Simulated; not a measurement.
Input (CCSD(T)/cc-pV(Q+d)Z):
A basis named .json is the Basis Set Exchange file of that set.

Input:
```yaml
crystal:
  periodic: [false, false, false]
  atoms:
    - {symbol: C, position_ang: [-0.54485347, -0.18957903, -0.22701755]}
    - {symbol: S, position_ang: [-0.40849046, -0.11078193, 1.39034889]}
    - {symbol: S, position_ang: [0.61281051, 0.18187407, -1.30521731]}
basis:
  gaussian:
    orbitals: cc-pV_Q+d_Z.json
magnetization: {spin_polarized: true, initial_magnetization: 2}
correlation: {method: ccsd_t, electrons: outside_noble_gas}
```

Output:

```
Functional definition: HF
integrals: 1.05 GiB planned
1122 factors; integrals over basis functions are off by at most 5.2e-4 eV
mean field: 0.67 GiB planned
mean field evaluation 1: about -22663.3637 eV, gradient 9.6e0 eV
mean field evaluation 2: about -22663.3682 eV, gradient 9.6e0 eV
mean field evaluation 4: about -22664.6031 eV, gradient 1.6e0 eV
mean field evaluation 8: about -22664.6614 eV, gradient 1.3e-1 eV
mean field evaluation 16: about -22664.5980 eV, gradient 1.6e0 eV
mean field evaluation 32: about -22663.5621 eV, gradient 5.9e0 eV
mean field evaluation 64: about -22664.1870 eV, gradient 9.4e-3 eV
mean field evaluation 96: about -22660.9568 eV, gradient 1.9e-3 eV
mean field evaluation 128: about -22664.1870 eV, gradient 7.5e-3 eV
mean field evaluation 160: about -22662.4278 eV, gradient 1.8e-2 eV
mean field evaluation 192: about -22661.1756 eV, gradient 1.9e-3 eV
mean field evaluation 224: about -22660.9568 eV, gradient 5.7e-4 eV
mean field evaluation 256: about -22664.6621 eV, gradient 7.4e-4 eV
mean field evaluation 288: about -22661.1756 eV, gradient 4.7e-4 eV
mean field evaluation 320: about -22662.9828 eV, gradient 7.0e-4 eV
mean field evaluation 352: about -22664.1870 eV, gradient 4.2e-4 eV
mean field -22664.66205776 eV, -832.9109679631 hartree, gradient 6.0e-6 eV, S^2 2.041080; 9 other end points of the search recorded, 0 dependent functions left out
determinant -22664.66205776 eV, -832.9109679631 hartree, with singles and doubles -22678.75059852 eV, -833.4287122862 hartree
determinant -22664.18700749 eV, -832.8935101876 hartree, with singles and doubles -22678.15262313 eV, -833.4067370961 hartree
determinant -22662.98277233 eV, -832.8492553618 hartree, with singles and doubles -22676.97154050 eV, -833.3633331099 hartree
determinant -22662.42787133 eV, -832.8288631260 hartree, with singles and doubles -22676.71334450 eV, -833.3538445820 hartree
determinant -22661.17556567 eV, -832.7828417419 hartree, with singles and doubles -22675.49120157 eV, -833.3089316578 hartree
11 core orbitals not correlated
reference -22664.66205776 eV, -832.9109679631 hartree; 9, 7 occupied and 163, 165 virtual orbitals, 1122 factors
second order -13.08131259 eV of doubles, -0.00000000 eV of singles
coupled cluster: 2.09 GiB planned
cycle   1  -13.82241400 eV  change    -1.0e0 eV  update   2.3e-2
cycle   2  -13.87021523 eV  change   -4.8e-2 eV  update   5.4e-3
cycle   3  -13.86560797 eV  change    4.6e-3 eV  update   2.4e-3
cycle   4  -13.86735896 eV  change   -1.8e-3 eV  update   1.1e-3
cycle   5  -13.86854193 eV  change   -1.2e-3 eV  update   6.0e-4
cycle   6  -13.86886607 eV  change   -3.2e-4 eV  update   2.6e-4
cycle   7  -13.86907266 eV  change   -2.1e-4 eV  update   8.8e-5
cycle   8  -13.86912155 eV  change   -4.9e-5 eV  update   3.4e-5
cycle   9  -13.86910321 eV  change    1.8e-5 eV  update   1.5e-5
cycle  10  -13.86909553 eV  change    7.7e-6 eV  update   6.6e-6
coupled cluster: 2.09 GiB planned
perturbative correction -0.91298109 eV, -0.0335514361 hartree
Total energy: -22679.44413439 eV, -833.4541992593 hartree
```

This is an excited triplet: at this geometry the singlet lies 1.06 eV lower at RI-MP2/CBS(aug-cc-pV(T+d)Z,aug-cc-pV(Q+d)Z)+[CCSD(T)-MP2]/aug-cc-pV(T+d)Z.
